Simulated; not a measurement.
Born–Oppenheimer molecular dynamics of CHF$_{3}$O (6 atoms, charge 0, multiplicity 1). It starts from a relaxed structure.

Level of theory: RKS BHLYP/def2-SVP.

| Quantity | Value |
| --- | --- |
| ensemble | NVE (velocity Verlet) |
| time step | 0.5 fs |
| steps asked | 150 |
| starting velocities drawn for | 700 K |
| masses | H 3.016 u |
| seed | 264554 |

First frame:

```xyz
6
Properties=species:S:1:pos:R:3
O -0.270 0.229 1.020
C 0.126 -0.214 -0.171
F -0.879 -0.290 -1.033
F 0.645 -1.406 -0.027
F 1.035 0.580 -0.720
H -0.656 1.101 0.930
```

(1) What does the run give?

(2) What happens to the structure?

(3) How do temperature and energy run in time?

## Answers

(1) The run went to its last step.

- steps done: 150
- time covered: 75 fs
- mean temperature over the second half: 345 K
- spread of the potential energy over the second half: 8.3 meV per atom
- mean potential energy of the second half above the start: 30.7 meV per atom

The conserved energy stayed within 0.096 meV per atom of its start (net change 0.045 meV per atom), so the integration is sound. Over the second half the temperature averaged 0.49 of the 700 K drawn at the start: a run that starts near a minimum puts about half its kinetic energy into the potential. A run of 0.075 ps of so small a system gives no equilibrium averages.

(2) The same pairs are bonded in the first frame and the last. Pairs count as bonded within 1.25 times the sum of covalent radii (0.12 Å more for H–H). Another seed would give other details.

(3) 
```tsv
time (fs)	T (K)	potential energy less start (eV)	conserved less start (meV/atom)
0	700	0.000	0.00
2.5	589	0.057	0.05
5	421	0.145	0.07
7.5	289	0.213	0.05
10	161	0.279	0.09
12.5	147	0.286	0.06
15	159	0.280	0.06
17.5	193	0.262	0.09
20	336	0.188	0.05
22.5	435	0.137	0.04
25	454	0.128	0.06
27.5	456	0.127	0.04
30	410	0.151	0.08
32.5	430	0.140	0.06
35	441	0.134	0.03
37.5	346	0.183	0.08
40	297	0.209	0.06
42.5	271	0.222	0.07
45	280	0.218	0.08
47.5	354	0.179	0.04
50	366	0.173	0.06
52.5	353	0.180	0.07
55	352	0.180	0.04
57.5	272	0.222	0.07
60	222	0.248	0.07
62.5	219	0.249	0.07
65	270	0.223	0.10
67.5	439	0.135	0.04
70	529	0.089	0.04
72.5	519	0.094	0.06
75	487	0.110	0.05
```

Time of the run: 4.9 min on 1 thread of Arm Neoverse V2 (shared host), peak memory 0.14 GiB.
